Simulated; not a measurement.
The input, for the program:

```yaml
crystal:
  periodic: [false, false, false]
  atoms:
    - {symbol: B, position_ang: [0.000000, 0.000000, 0.858948]}
    - {symbol: C, position_ang: [0.000000, 0.000000, 2.323105]}
    - {symbol: H, position_ang: [0.000000, 0.000000, -3.182052]}
basis:
  gaussian: {orbitals: 6-31G}
magnetization: {spin_polarized: false}
correlation: {method: ccsdtq, electrons: outside_noble_gas}
```

```sh
$ dft run in.yaml --threads 1 --pin off --events-out ev --progress --plain --max-ram 2393MiB
```

The program prints:

```
442 factors; integrals over basis functions are off by at most 1.3e-7 eV
mean field evaluation 1: about -1691.8387 eV, gradient 3.2e1 eV
mean field evaluation 2: about -1691.8425 eV, gradient 3.2e1 eV
mean field evaluation 4: about -1693.9329 eV, gradient 2.8e1 eV
mean field evaluation 8: about -1695.6571 eV, gradient 2.0e1 eV
mean field evaluation 16: about -1701.8058 eV, gradient 1.7e-4 eV
mean field evaluation 32: about -1691.8387 eV, gradient 3.2e1 eV
mean field evaluation 64: about -1700.9711 eV, gradient 1.5e-4 eV
mean field evaluation 96: about -1701.8068 eV, gradient 8.1e-1 eV
mean field evaluation 128: about -1701.8058 eV, gradient 2.2e-3 eV
mean field evaluation 160: about -1700.9708 eV, gradient 9.4e-2 eV
...
mean field -1701.80576164 eV, -62.5402082151 hartree, gradient 2.4e-6 eV, S^2 0.000000; 7 other end points of the search recorded, 0 dependent functions left out; unrestricted orbitals would lower it
determinant -1701.80576164 eV, -62.5402082151 hartree, with singles and doubles -1708.95703666 eV, -62.8030127246 hartree
determinant -1700.97109715 eV, -62.5095348606 hartree, with singles and doubles -1708.58658310 eV, -62.7893988075 hartree
determinant -1698.74632068 eV, -62.4277758335 hartree, with singles and doubles -1706.72094391 eV, -62.7208378317 hartree
determinant -1698.12382533 eV, -62.4048995512 hartree, with singles and doubles -1706.41308886 eV, -62.7095243672 hartree
determinant -1701.80576164 eV, -62.5402082151 hartree, with singles and doubles -1709.90228528 eV, -62.8377499705 hartree
determinant -1700.97109715 eV, -62.5095348606 hartree, with singles and doubles -1709.84336823 eV, -62.8355848089 hartree
...
unrestricted determinant -1708.68476947 eV, -62.7930070897 hartree, S^2 2.4598
2 core orbitals not correlated: weight in the atoms' cores, before any rotation towards them, 1.000 or more for the frozen orbitals, at most 0.000 for the correlated occupied ones
reference -1701.80576164 eV, -62.5402082151 hartree; 4, 4 occupied and 14, 14 virtual orbitals, 442 factors
second order -6.32203027 eV of doubles, -0.00000000 eV of singles
...
cycle  63  -8.76505765 eV  change    4.7e-8 eV  update   3.1e-7
cycle  64  -8.76505750 eV  change    1.5e-7 eV  update   3.1e-7
cycle  65  -8.76505638 eV  change    1.1e-6 eV  update   3.1e-7
cycle  66  -8.76505460 eV  change    1.8e-6 eV  update   3.4e-7
cycle  67  -8.76505349 eV  change    1.1e-6 eV  update   3.3e-7
cycle  68  -8.76505338 eV  change    1.1e-7 eV  update   2.5e-7
cycle  69  -8.76505308 eV  change    3.1e-7 eV  update   1.9e-7
cycle  70  -8.76505283 eV  change    2.5e-7 eV  update   1.3e-7
cycle  71  -8.76505237 eV  change    4.6e-7 eV  update   9.1e-8
cycle  72  -8.76505234 eV  change    3.6e-8 eV  update   5.8e-8
WARN: these amplitudes may be one of several solutions (largest doubles amplitude 0.93, level shift 10.25 eV)
WARN: in the space of 8 natural orbitals, full CI finds another state of this spin 1.224 eV below this run's state, or below the method's energy where it doesn't find this run's state
Total energy: -1710.57081398 eV, -62.8623179472 hartree
```

The T1 diagnostic is 0.037. The program found a lower state of this spin, so this energy isn't the lowest state's.

Ran on 1 thread of Arm Neoverse V2, shared host: 16 s wall, 0.16 GiB peak host memory.
